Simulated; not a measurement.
## Cohesive energy of some main-group oxides

Method: PBE (plane waves, PAW). References are measured values corrected to a static lattice.

Values in eV/atom. The group-12 oxides ZnO and CdO are counted here with the main-group ones.

```tsv
solid	reference	PBE	error (eV/atom)
antifluorite Li2O	4.06	3.95	-0.11
rock-salt CdO	3.23	2.94	-0.29
α-quartz (SiO2)	6.45	6.38	-0.07
wurtzite ZnO	3.8	3.54	-0.26
rock-salt SrO	5.23	5.09	-0.14
corundum (α-Al2O3)	6.43	6.23	-0.20
rock-salt BaO	5.08	5.02	-0.06
rock-salt CaO	5.53	5.46	-0.07
```

Over these 8 solids the mean error is -0.15 eV/atom, the mean absolute error 0.15 eV/atom (median 0.12 eV/atom), and the worst case rock-salt CdO at -0.29 eV/atom; the value is below the reference in 8 of 8 cases.

All these references are brought to a static lattice.

Spin–orbit coupling is left out, also for the solids with elements from indium on (rock-salt BaO); its size isn't shown.

Differences are worked out from the printed values.

Free atoms are spin-polarised, in the lowest state found; at levels without +SOC their spin–orbit coupling is left out. Each level is taken at its own relaxed cell. The program's density-functional and Hartree–Fock values are scalar-relativistic unless marked +SOC, with PAW data made under PBE.

The program's runs of these crystals have no spin polarisation.

Not in this set, of the main-group oxides with a reference value in our tables and a result at some level: 2 for the spin–orbit terms of free Br, In, Sn, Te, I and atoms past barium, a cut that leaves lighter open-shell atoms' terms in the errors; 1 for another kind of cell or another program. These can be a level's best or worst cases. At least 3 more with a reference value are held back for tests. Solids without a released value at any level aren't counted. Layered and molecular crystals are counted apart.

Worked out here from the CRC Handbook's enthalpies at 298 K, with a Debye model for the thermal and zero-point parts: Li2O, CdO, SiO2, ZnO, SrO, Al2O3, BaO, CaO.
